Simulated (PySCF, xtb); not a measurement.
Homolysis of single bonds, series NC-X. All species are isolated molecules in the gas phase. Strings in code marks are SMILES.

Quantity: homolytic bond dissociation enthalpy at 298 K (no spin–orbit term), in eV. Enthalpy corrections at 298 K come from GFN2-xTB frequencies (xtb).

A: C–C bond of `CC#N`, giving `[CH3]` and `[C]#N`
B: C–C bond of `CC(=O)C#N`, giving `C[C]=O` and `[C]#N`
C: C–O bond of `N#CO`, giving `[C]#N` and `[OH]`

Q: Put the candidates in order of homolytic bond dissociation enthalpy at 298 K (no spin–orbit term), lowest first, for B3LYP/6-311+G** // PBE-D3(BJ)/def2-TZVP (PySCF).

A: B (4.49 eV), C (5.10 eV), A (5.31 eV)
